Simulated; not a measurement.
The first iterations of a band of CH6AlN (9 atoms, charge 0, multiplicity 1).

Theory: RKS PBE0-D4/def2-TZVP.

```json
{
 "movable images": "7",
 "climbing image": "yes",
 "spring": "5.0 eV/Å²",
 "optimiser": "quadratic models (default)",
 "start path": "through a guess of the saddle point",
 "force threshold": "0.05 eV/Å",
 "iteration limit": "60",
 "end points": "relaxed"
}
```

First end point:

```xyz
9
Properties=species:S:1:pos:R:3
Al 0.454 -0.111 -0.074
N 0.781 0.137 1.649
H 0.083 0.321 2.351
H 1.695 0.104 2.070
H 1.714 -0.391 -0.999
C -1.376 -0.024 -0.740
H -1.691 -0.993 -1.140
H -2.093 0.262 0.035
H -1.466 0.694 -1.560
```

Last end point:

```xyz
9
Properties=species:S:1:pos:R:3
Al 0.511 0.659 -1.056
N 1.008 -0.017 1.019
H 0.468 0.518 1.695
H 0.760 -0.994 1.145
H 1.990 0.094 1.244
C -1.370 0.032 -0.675
H -1.409 -1.042 -0.439
H -1.815 0.560 0.182
H -2.044 0.190 -1.524
```

| iteration | highest image above the first end (eV) | largest band force component (eV/Å) |
| --- | --- | --- |
| 1 | 18.658 | 64.003 |
| 2 | 6.021 | 16.356 |
| 3 | 3.959 | 9.281 |
| 4 | 3.535 | 2.737 |
| 5 | 3.264 | 2.205 |
| 6 | 2.403 | 2.005 |
| 7 | 2.865 | 7.381 |
| 8 | 2.688 | 0.975 |

Task: Does the band converge within its limit, and where does its top end?

Result: The forces met the threshold. It ended after 26 iterations with the highest image 3.002 eV above the first end. The profile has 2 maxima (images 2, 5) with wells between them (image 3): this band takes more than one step, which may be the mechanism or a detour left from its start path. Neighbouring images differ by up to 2.5 eV, so the band resolves the path poorly. A vibrational analysis at the climbing image gives one clearly imaginary mode, 1451i cm⁻¹: a first-order saddle point. The orbitals stay closed-shell, which can raise the energy where a bond breaks towards radicals; this wasn't checked here.

Run time: 4.2 min on 4 threads of Intel(R) Xeon(R) Platinum 8259CL CPU @ 2.50GHz (Skylake/Cascade Lake), on a shared host, peak memory 0.3 GiB.
